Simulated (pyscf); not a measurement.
GeH₃• (SMILES [GeH3]) + H₃Si–SiH₃ (SMILES [SiH3][SiH3]) → GeH₄ (SMILES [GeH4]) + •H₂Si–SiH₃ (SMILES [SiH2][SiH3]), a hydrogen abstraction (doublet surface; H–Si broken, Ge–H formed). Single points on ωB97X-D3(BJ)/def2-SVP structures (PySCF, gas phase). Energies in eV from the separated reactants.

Small-basis levels: PySCF, no dispersion term, spherical d functions. AM1 to PM7: differences of heats of formation from MOPAC, which are fitted to 298 K values and so differ in kind from electronic energies by zero-point and thermal terms. Open shells are spin-unrestricted. 

```
level                   barrier  reaction energy
----------------------  -------  ---------------
HF/STO-3G                  0.72            -0.01
BP86/6-31G*+LANL2DZ        0.20            +0.16
PBE/6-31G*+LANL2DZ         0.17            +0.18
B3LYP/3-21G                0.10            -0.01
B3LYP/LANL2DZ              0.32            +0.13
PBE/def2-SVP               0.08            +0.08
AM1                       -0.02            +0.44
ωB97M-D3(BJ)/def2-TZVP     0.43            +0.21
```

Against the last row the barrier runs from -0.45 (AM1) to +0.30 eV (HF/STO-3G). At PBE/6-31G*+LANL2DZ, AM1 this geometry lies under one side, so the entry may be no barrier of that level: it is a single point on another level's saddle. ωB97M-D3(BJ)/def2-TZVP has limits of its own. This is the saddle that the search found; another between the same sides may lie lower. The angle at the transferred H is 176°. In the def2 sets elements up to Kr have no core potential.
